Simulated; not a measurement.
Input:

Input:
```yaml
crystal:
  periodic: [false, false, false]
  atoms:
    - {symbol: C, position_ang: [0.00780358, 0.53696486, -0.00372461]}
    - {symbol: C, position_ang: [0.00985896, -0.18844531, 1.29236932]}
    - {symbol: C, position_ang: [0.01042448, -0.20636333, -1.28962507]}
    - {symbol: H, position_ang: [-0.19667664, 1.60001769, -0.01114656]}
    - {symbol: H, position_ang: [0.17924347, 0.48020137, 2.13732987]}
    - {symbol: H, position_ang: [0.18018110, 0.45049265, -2.14370979]}
    - {symbol: H, position_ang: [-0.94627277, -0.70455808, 1.47473043]}
    - {symbol: H, position_ang: [0.78002945, -0.96799317, 1.31426117]}
    - {symbol: H, position_ang: [0.78060211, -0.98613760, -1.30035846]}
    - {symbol: H, position_ang: [-0.94562886, -0.72496020, -1.46522451]}
basis:
  gaussian:
    orbitals: def2-TZVPD
hamiltonian:
  xc: {name: PBE0}
total_charge: -1
magnetization: {spin_polarized: true, initial_magnetization: 2}
```

Predict the final energy.

-118.31294 Eh (PBE0/def2-TZVPD). This is the triplet state (unrestricted, S² = 2.006) of the isopropyl anion at the neutral radical's geometry, not the lower-lying closed-shell singlet. The basis has 174 functions.
